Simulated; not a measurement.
The gradient vanishes at this geometry of O3, reached from a start meant as ozone (point group D3h).

```xyz
3

O      0.7250    -0.4095     0.0495
O     -0.0057     0.8313    -0.0681
O     -0.7194    -0.4219     0.0185
```
Charge 0, spin multiplicity 1.

**Question.** A frequency calculation with PBE/def2-TZVP, restricted as run follows. What does it show?

**Answer.** Minimum. Harmonic wavenumbers (cm⁻¹): 843, 843, 1160. Another start of this set ends 35.6 kcal/mol lower at this level (the intended structure, SMILES O=[O+][O-]; C2v).
